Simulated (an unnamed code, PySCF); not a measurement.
This PySCF input computes a CCSD(T)/cc-pVDZ energy:

```python
from pyscf import gto, scf, mp, cc as ccmod

mol = gto.M(
    atom='''
    C    -0.55287434    0.11927273   -0.19018522
    O     0.68316887   -0.14339306    0.12043022
    H    -1.25806185   -0.68732560    0.05739851
    H    -0.89004310    1.11883370    0.12027106
    ''',
    basis='cc-pvdz',
    charge=0,
    spin=2,
    verbose=4,
)

mf = scf.UHF(mol)
mf.conv_tol = 1e-10
mf.max_cycle = 100
mf.kernel()
mo, _, stable, _ = mf.stability(return_status=True)
if not stable:
    mf.kernel(mf.make_rdm1(mo, mf.mo_occ))
mp2 = mp.MP2(mf, frozen=2).run()
cc = ccmod.CCSD(mf, frozen=2)
cc.max_cycle = 100
cc.kernel()
et = cc.ccsd_t()
print(f'E(CCSD(T)) = {cc.e_tot + et:.9f}')
```

**Question.** Write the same calculation for the unnamed code and say what it gives.

**Answer.** 
Unnamed-code input:
```yaml
crystal:
  periodic: [false, false, false]
  atoms:
    - {symbol: C, position_ang: [-0.55287434, 0.11927273, -0.19018522]}
    - {symbol: O, position_ang: [0.68316887, -0.14339306, 0.12043022]}
    - {symbol: H, position_ang: [-1.25806185, -0.68732560, 0.05739851]}
    - {symbol: H, position_ang: [-0.89004310, 1.11883370, 0.12027106]}
basis:
  gaussian:
    orbitals: cc-pVDZ
magnetization: {spin_polarized: true, initial_magnetization: 2}
correlation: {method: ccsd_t, electrons: outside_noble_gas}
```
It gives -114.10385 Eh, and PySCF -114.10385 Eh, a difference of 0.00 mEh, from the treatment of integrals.
